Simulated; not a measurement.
## Cost against result

The pair of C2H2 (SMILES C#C, atoms 1–4) and CO2 (SMILES O=C=O, atoms 5–7), both closed shells, in one local arrangement (a lower one may exist), relaxed at PBE0-D4/def2-TZVP:

| atom | x (Å) | y (Å) | z (Å) |
| --- | --- | --- | --- |
| C1 | -0.5422 | -0.1943 | -1.4101 |
| C2 | 0.5498 | 0.2968 | -1.3891 |
| H3 | -1.5129 | -0.6321 | -1.4245 |
| H4 | 1.5206 | 0.7342 | -1.3658 |
| O5 | 1.0529 | 0.3986 | 1.8863 |
| C6 | -0.0051 | -0.0680 | 1.8568 |
| O7 | -1.0632 | -0.5353 | 1.8465 |

Interaction energies are counterpoise-corrected; the time is that of the whole pair.

Basis: as named in each row; cores frozen in the correlated methods. B3LYP uses VWN-RPA correlation. Extrapolation: Hartree–Fock as exp(−7.88 √X), correlation as X^−2.97.

Times are rough, for one single point on 4 threads of a shared host (Intel Xeon Platinum 8488C).

The estimate by CCSD(T) at an estimated basis limit (MP2 extrapolated from triple and quadruple zeta, plus CCSD(T) − MP2 in triple zeta) is -2.06 kcal/mol.

| method | basis | time (s) | interaction energy (kcal/mol) | method less estimate |
| --- | --- | --- | --- | --- |
| HF | STO-3G | under 1 | -0.14 | 1.92 |
| PBE-D4 | STO-3G | under 1 | -1.23 | 0.83 |
| SPW92 | def2-SVP | under 1 | -2.78 | -0.72 |
| PBE-D4 | def2-SVP | under 1 | -2.11 | -0.05 |
| B3LYP-D4 | 6-31G | under 1 | -2.43 | -0.37 |
| PBE0-D4 | def2-SVP | under 1 | -2.14 | -0.08 |
| wB97M-V | def2-SVP | 1 | -2.12 | -0.05 |
| revPBE-D4 | def2-TZVPPD | 1 | -1.95 | 0.11 |
| BLYP-D4 | def2-TZVPPD | 1 | -1.92 | 0.14 |
| CCSD(T) | def2-SVP | 1 | -0.94 | 1.12 |
| PBE-D4 | def2-TZVPPD | 1 | -2.16 | -0.10 |
| HSE06-D4 | def2-TZVPPD | 2 | -2.12 | -0.06 |
| PBE0-D4 | def2-TZVPPD | 2 | -2.14 | -0.08 |
| B3LYP-D4 | def2-TZVPPD | 2 | -2.09 | -0.03 |
| r2SCAN-D4 | def2-TZVPPD | 2 | -2.22 | -0.16 |
| B97M-V | def2-TZVPPD | 3 | -2.06 | 0.00 |
| wB97X-V | def2-TZVPPD | 4 | -2.15 | -0.09 |
| B2PLYP | def2-TZVPPD | 4 | -1.16 | 0.90 |
| wB97M-V | def2-TZVPPD | 5 | -2.15 | -0.09 |
| MP2 | def2-QZVPPD | 8 | -2.08 | -0.02 |
| CCSD(T) | def2-TZVPPD | 41 | -1.76 | 0.30 |

No T1 diagnostic of these runs exceeds 0.019.
